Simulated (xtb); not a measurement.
xtb input (GFN2-xTB):

```bash
xtb mol.xyz --gfn 2 --ohess tight --chrg 0 --uhf 2
```
mol.xyz:
```
3

O      0.02612703     0.40185873     0.02499840
H     -0.74715711    -0.14029793    -0.03863688
H      0.77360723    -0.17699300    -0.01117548
```

On the triplet surface the molecule does not stay intact: the optimisation ends at an OH radical with a distant, loosely bound H atom. That structure has one imaginary frequency (53.6i cm⁻¹), so the values below are not those of a true minimum.

End of the output:

```
           -------------------------------------------------
          | TOTAL ENERGY               -4.822490915012 Eh   |
          | TOTAL ENTHALPY             -4.809606120938 Eh   |
          | TOTAL FREE ENERGY          -4.834378263281 Eh   |
Note: The following floating-point exceptions are signalling: IEEE_UNDERFLOW_FLAG IEEE_DENORMAL
normal termination of xtb
          | GRADIENT NORM               0.000365468292 Eh/α |
          | HOMO-LUMO GAP              13.741572789301 eV   |
           -------------------------------------------------

------------------------------------------------------------------------
------------------------------------------------------------------------
 total:
 SCF:
 ANC optimizer:
 analytical hessian:
```
